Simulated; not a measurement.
# Smallest direct gap on the k points sampled of rock-salt KI at several levels of theory

No measured value is used here.

| level (code) | value (eV) |
|---|---|
| LDA+SOC | 3.28 |
| PBE+SOC | 3.65 |
| PBEsol+SOC | 3.49 |
| RPBE | 4.28 |
| r²SCAN+SOC | 4.30 |
| B3LYP (VWN-RPA form) | 5.32 |
| r²SCAN0 | 5.99 |
| Hartree–Fock | 10.89 |
| G0W0@PBE | 6.13 ± 0.002 |

Computed values are for a static lattice. Levels without +SOC have no spin–orbit coupling; where heavier elements are present it shifts gaps, mostly down, and can invert bands.  A ± on a computed value is a rough bar: the spread of its extrapolation, a floor set from checks against published values, or a statistical error. Values are at the measured cell. Cutoffs and k meshes differ between the levels. The program's density-functional and Hartree–Fock values are scalar-relativistic unless marked +SOC, with PAW data made under PBE.

The program is a first-principles code.
